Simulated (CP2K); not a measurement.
# SOS-MP2/ccGRB-D (density fitting, core potential, minimax 0, ngrids 4, quadrature points 8) run of BH2Cl (SMILES BCl)

Aim: the vertical ionisation energy of BH2Cl at SOS-MP2/ccGRB-D (density fitting, core potential, minimax 0, ngrids 4, quadrature points 8), from 2 runs. 

The results are computed with CP2K 2026.2.

2 further runs of the same task are left out: 2 set aside as unsound or not needed.

### 1 The molecule

BH2Cl has 4 atoms, charge 0, and is taken as a singlet. As SMILES, `BCl`. The coordinates come from a PBE0-D4/def2-TZVP relaxation.

Bond lengths: B1–Cl2 1.733 Å, B1–H3 1.190 Å, B1–H4 1.190 Å. Angles: Cl2–B1–H3 118.1°, Cl2–B1–H4 118.1°, H3–B1–H4 123.7°.

### 2 A single-point energy at SOS-MP2/ccGRB-D (density fitting, core potential, minimax 0, ngrids 4, quadrature points 8)

Input file run.inp:

```
&GLOBAL
    PROJECT run
    RUN_TYPE ENERGY
    PRINT_LEVEL MEDIUM
&END GLOBAL

&FORCE_EVAL
    METHOD QS
    &DFT
        BASIS_SET_FILE_NAME BASIS_ccGRB_UZH
        POTENTIAL_FILE_NAME POTENTIAL_UZH
        AUTO_BASIS RI_AUX MEDIUM
        SORT_BASIS EXP
        CHARGE 0
        MULTIPLICITY 1
        &QS
            METHOD GPW
            EPS_DEFAULT 1.0E-10
        &END QS
        &MGRID
            CUTOFF 320
            REL_CUTOFF 50
            NGRIDS 4
        &END MGRID
        &POISSON
            PERIODIC NONE
            POISSON_SOLVER MULTIPOLE
        &END POISSON
        &SCF
            SCF_GUESS ATOMIC
            EPS_SCF 1.0E-06
            MAX_SCF 50
            &OT ON
                MINIMIZER DIIS
                PRECONDITIONER FULL_ALL
            &END OT
            &OUTER_SCF
                EPS_SCF 1.0E-06
                MAX_SCF 10
            &END OUTER_SCF
        &END SCF
        &XC
            &XC_FUNCTIONAL NONE
            &END XC_FUNCTIONAL
            &HF
                FRACTION 1
                &SCREENING
                    EPS_SCHWARZ 1.0E-09
                    SCREEN_ON_INITIAL_P F
                &END SCREENING
                &INTERACTION_POTENTIAL
                    POTENTIAL_TYPE COULOMB
                &END INTERACTION_POTENTIAL
                &MEMORY
                    MAX_MEMORY 1050
                &END MEMORY
            &END HF
            &WF_CORRELATION
                &RI_SOS_MP2
                    QUADRATURE_POINTS 8
                &END RI_SOS_MP2
                SCALE_S 1.3
                MEMORY 900
                &INTEGRALS
                    ERI_METHOD OS
                &END INTEGRALS
                &LOW_SCALING
                &END LOW_SCALING
            &END WF_CORRELATION
        &END XC
        &PRINT
            &MOMENTS
                PERIODIC F
                REFERENCE COM
                MAX_MOMENT 1
            &END MOMENTS
            &MO_CUBES
                NLUMO 3
                NHOMO -1
                WRITE_CUBE F
            &END MO_CUBES
            &HIRSHFELD OFF
            &END HIRSHFELD
        &END PRINT
    &END DFT
    &SUBSYS
        &CELL
            ABC [angstrom] 9.5 8.4 8.6
            PERIODIC NONE
        &END CELL
        &COORD
            SCALED T
            B    0.47409474   0.48393452   0.50202326
            Cl   0.63006316   0.43429167   0.59463953
            H    0.36993684   0.41474405   0.53873256
            H    0.47726316   0.58525595   0.40536047
        &END COORD
        &KIND B
            BASIS_SET ccGRB-D-q3
            POTENTIAL GTH-PBE0-q3
        &END KIND
        &KIND Cl
            BASIS_SET ccGRB-D-q7
            POTENTIAL GTH-PBE0-q7
        &END KIND
        &KIND H
            BASIS_SET ccGRB-D-q1
            POTENTIAL GTH-PBE0-q1
        &END KIND
    &END SUBSYS
&END FORCE_EVAL
```

Run with:

```console
$ OMP_NUM_THREADS=1 cp2k.psmp -i run.inp -o run.out
```

Output:

```text
CP2K| version string:                                       CP2K version 2026.2
[...]
 GLOBAL| Method name                                                        CP2K
[...]
 GLOBAL| Run type                                                         ENERGY
[...]
 DFT| Spin restricted Kohn-Sham (RKS) calculation                            RKS
 DFT| Multiplicity                                                             1
[...]
 DFT| Charge                                                                   0
[...]
 QS| Method:                                                                 GPW
[...]
 QS| Density cutoff [a.u.]:                                                160.0
[...]
 QS| Relative density cutoff [a.u.]:                                        25.0
[...]
                             - Atoms:                                          4
[...]
                             - Spherical basis functions:                     36
[...]
 Number of electrons:                                                         12
[...]
     1 OT DIIS     0.15E+00    0.4     0.15026837       -17.9649128317 -1.80E+01
[...]
    12 OT DIIS     0.15E+00    0.1     0.00000068       -18.6306203314 -7.00E-11
  *** SCF run converged in    12 steps ***
[...]
  Overlap energy of the core charge distribution:               0.00000149177021
  Self energy of the core charge distribution:                -42.61379607031436
  Core Hamiltonian energy:                                     10.60905009179111
  Hartree energy:                                              17.68409220443397
  Exchange-correlation energy:                                  0.00000000000000
  Hartree-Fock Exchange energy:                                -4.30996804912383
  Total energy:                                               -18.63062033144291
[...]
                     Mulliken Population Analysis
 #  Atom  Element  Kind  Atomic population                           Net charge
       1     B        1          2.969374                              0.030626
       2     Cl       2          7.082584                             -0.082584
       3     H        3          0.974002                              0.025998
       4     H        3          0.974040                              0.025960
 # Total charge                             12.000000                 -0.000000
[...]
  Dipole moment [Debye]
    X= -0.8091278E+00 Y=  0.2317680E+00 Z= -0.4402378E+00  Total=      0.9498492
[...]
 HOMO - LUMO gap [eV] :   13.790188
[...]
 ENERGY| Total FORCE_EVAL ( QS ) energy [hartree]            -18.847800776283801
[...]
```

Run time: 3.9 s. Hardware: 1 thread of Arm Neoverse V2, shared host; peak memory 0.44 GiB.

### 3 The doublet cation, same level

Input file molecule.inp:

```
&global
  project_name molecule
  run_type ENERGY
  print_level MEDIUM
&end global

&force_eval
  method QS
  &dft
    basis_set_file_name BASIS_ccGRB_UZH
    potential_file_name POTENTIAL_UZH
    auto_basis RI_AUX MEDIUM
    sort_basis EXP
    charge 1
    multiplicity 2
    spin_polarized T
    &qs
      method GPW
      eps_default 1.0E-10
    &end qs
    &mgrid
      cutoff 320
      rel_cutoff 50
      ngrids 4
    &end mgrid
    &poisson
      periodic NONE
      poisson_solver MULTIPOLE
    &end poisson
    &scf
      scf_guess ATOMIC
      eps_scf 1.0E-06
      max_scf 60
      added_mos 3
      &diagonalization
        algorithm STANDARD
      &end diagonalization
      &mixing
        method DIRECT_P_MIXING
        alpha 0.4
      &end mixing
    &end scf
    &xc
      &xc_functional NONE
      &end xc_functional
      &hf
        fraction 1
        &screening
          eps_schwarz 1.0E-09
        &end screening
        &memory
          max_memory 1050
        &end memory
      &end hf
      &wf_correlation
        &ri_sos_mp2
          quadrature_points 8
        &end ri_sos_mp2
        scale_s 1.3
        memory 900
        &integrals
          eri_method OS
        &end integrals
        &low_scaling
        &end low_scaling
      &end wf_correlation
    &end xc
    &print
      &moments
        periodic F
        reference COM
        max_moment 1
      &end moments
      &mo ON
        energies T
        occupation_numbers T
        ndigits 6
        &each
          qs_scf 0
        &end each
        add_last NUMERIC
      &end mo
      &hirshfeld OFF
      &end hirshfeld
    &end print
  &end dft
  &subsys
    &cell
      abc 9.5 8.4 8.6
      periodic NONE
    &end cell
    &coord
      SCALED T
      B    0.47409474   0.48393452   0.50202326
      Cl   0.63006316   0.43429167   0.59463953
      H    0.36993684   0.41474405   0.53873256
      H    0.47726316   0.58525595   0.40536047
    &end coord
    &kind B
      basis_set ccGRB-D-q3
      potential GTH-PBE0-q3
    &end kind
    &kind Cl
      basis_set ccGRB-D-q7
      potential GTH-PBE0-q7
    &end kind
    &kind H
      basis_set ccGRB-D-q1
      potential GTH-PBE0-q1
    &end kind
  &end subsys
&end force_eval
```

Run with:

```console
$ OMP_NUM_THREADS=1 cp2k.psmp -i molecule.inp -o molecule.out
```

Output:

```text
CP2K| version string:                                       CP2K version 2026.2
[...]
 GLOBAL| Method name                                                        CP2K
[...]
 GLOBAL| Run type                                                         ENERGY
[...]
 DFT| Spin unrestricted (spin-polarized) Kohn-Sham calculation               UKS
 DFT| Multiplicity                                                             2
[...]
 DFT| Charge                                                                   1
[...]
 QS| Method:                                                                 GPW
[...]
 QS| Density cutoff [a.u.]:                                                160.0
[...]
 QS| Relative density cutoff [a.u.]:                                        25.0
[...]
                             - Atoms:                                          4
[...]
                             - Spherical basis functions:                     36
[...]
 Number of electrons:                                                          6
[...]
     1 P_Mix/Diag. 0.40E+00    0.4     0.57056725       -17.7228141181 -1.77E+01
[...]
    26 DIIS/Diag.  0.25E-06    0.2     0.00000077       -18.2362475572 -8.95E-13
  *** SCF run converged in    26 steps ***
[...]
  Overlap energy of the core charge distribution:               0.00000149177021
  Self energy of the core charge distribution:                -42.61379607031436
  Core Hamiltonian energy:                                     10.25522662005373
  Hartree energy:                                              18.13348585632022
  Exchange-correlation energy:                                  0.00000000000000
  Hartree-Fock Exchange energy:                                -4.01116545502488
  Total energy:                                               -18.23624755719509
[...]
  Ideal and single determinant S**2 :                    0.750000       0.762640
[...]
                     Mulliken Population Analysis
 #  Atom  Element  Kind  Atomic population (alpha,beta) Net charge  Spin moment
       1     B        1         1.426446     1.530582     0.042973    -0.104136
       2     Cl       2         3.641586     2.707072     0.651342     0.934513
       3     H        3         0.466101     0.381205     0.152694     0.084896
       4     H        3         0.465867     0.381141     0.152992     0.084726
 # Total charge and spin        6.000000     5.000000     1.000000     1.000000
[...]
  Dipole moment [Debye]
    X= -0.1259640E+01 Y=  0.3610638E+00 Z= -0.6831919E+00  Total=      1.4777726
[...]
 ENERGY| Total FORCE_EVAL ( QS ) energy [hartree]            -18.427719553051073
[...]
```

It took 7.8 s on 1 thread of Arm Neoverse V2, shared host; peak memory 0.47 GiB.

### 4 Results

Level: SOS-MP2/ccGRB-D (density fitting, core potential, minimax 0, ngrids 4, quadrature points 8).

```
                                                                  quantity         value
                                               singlet BH2Cl: total energy  -18.84780 Eh
    singlet BH2Cl: dipole moment (of the density that the program reports)        0.95 D
                        singlet BH2Cl: HOMO energy (Hartree–Fock orbitals)     -11.91 eV
                        singlet BH2Cl: LUMO energy (Hartree–Fock orbitals)       1.88 eV
                      singlet BH2Cl: HOMO–LUMO gap (Hartree–Fock orbitals)      13.79 eV
                                         singlet BH2Cl: correlation energy    -217.2 mEh
                                              doublet cation: total energy  -18.42772 Eh
doublet cation: HOMO energy (Hartree–Fock orbitals) (highest over α and β)     -20.94 eV
 doublet cation: LUMO energy (Hartree–Fock orbitals) (lowest over α and β)      -9.52 eV
                                        doublet cation: correlation energy    -191.5 mEh
                         doublet cation: ⟨S²⟩ of the reference determinant         0.763
                        vertical ionisation energy (to the doublet cation)     11.431 eV
```

What this shows: Removing an electron at fixed nuclei costs 11.43 eV (1103 kJ/mol).
